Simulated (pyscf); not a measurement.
9 organic steps of one kind (four-centre exchange, closed-shell): barrier in kcal/mol, from the separated reactants or the lowest minimum found. Structures and frequencies: ωB97X-D3(BJ)/def2-SVP in PySCF. Functionals in def2-TZVP; the last column is ωB97M-D3(BJ)/def2-TZVP. Rows were drawn at random from the steps of this kind and element class whose saddle was verified and whose references are stable.

```json
[
 {"step": "`[CH2]=[CH][SH]` + `[H][H]` -> `[SH2]` + `[CH2]=[CH2]`", "PBE": "74.6", "PBE0-D3(BJ)": "81.4", "r²SCAN": "79.8", "ωB97M-D3(BJ)": "88.3"},
 {"step": "`[CH3][Be][CH3]` + `[H][H]` -> `[BeH][CH3]` + `[CH4]`", "PBE": "21.6", "PBE0-D3(BJ)": "23.1", "r²SCAN": "23.3", "ωB97M-D3(BJ)": "27.8"},
 {"step": "`[CH3][CH2][NH2]` + `[H][H]` → `[CH4]` + `[CH3][NH2]`", "PBE": "83.6", "PBE0-D3(BJ)": "93.4", "r²SCAN": "89.5", "ωB97M-D3(BJ)": "98.4"},
 {"step": "`[CH3][CH]=[NH]` + `[H][H]` → `[CH4]` + `[CH2]=[NH]`", "PBE": "81.9", "PBE0-D3(BJ)": "87.3", "r²SCAN": "85.9", "ωB97M-D3(BJ)": "94.8"},
 {"step": "`[CH2]=[CH][OH]` + `[H][H]` → `[CH2]=[CH2]` + `[OH2]`", "PBE": "73.1", "PBE0-D3(BJ)": "79.3", "r²SCAN": "78.5", "ωB97M-D3(BJ)": "83.5"},
 {"step": "`[CH2]=[O]` + `[OH2]` → `[O]=[CH][OH]` + `[H][H]`", "PBE": "49.0", "PBE0-D3(BJ)": "56.2", "r²SCAN": "52.3", "ωB97M-D3(BJ)": "61.8"},
 {"step": "`[CH2]=[C]=[CH][F]` + `[H][H]` → `[CH2]=[C]=[CH2]` + `[FH]`", "PBE": "63.5", "PBE0-D3(BJ)": "71.8", "r²SCAN": "69.2", "ωB97M-D3(BJ)": "75.6"},
 {"step": "`[CH]#[C][F]` + `[H][H]` → `[CH]#[CH]` + `[FH]`", "PBE": "61.0", "PBE0-D3(BJ)": "68.4", "r²SCAN": "66.8", "ωB97M-D3(BJ)": "72.5"},
 {"step": "`[CH3][CH2][NH2]` + `[H][H]` → `[CH3][CH3]` + `[NH3]`", "PBE": "85.1", "PBE0-D3(BJ)": "92.6", "r²SCAN": "91.3", "ωB97M-D3(BJ)": "94.5"}
]
```

Differences from the last column (kcal/mol): PBE: mean -11.5, median -12.1, mean size 11.5, lower in 9 of 9; PBE0-D3(BJ): mean -4.8, median -4.7, mean size 4.8, lower in 9 of 9; r²SCAN: mean -6.7, median -6.4, mean size 6.7, lower in 9 of 9. PBE is closest for row 2 (6.2 kcal/mol apart) and farthest for row 3 (14.8 kcal/mol). PBE, r²SCAN and M06-2X carry no added dispersion term. The last column is a level with limits of its own. Each barrier is that of the saddle found.
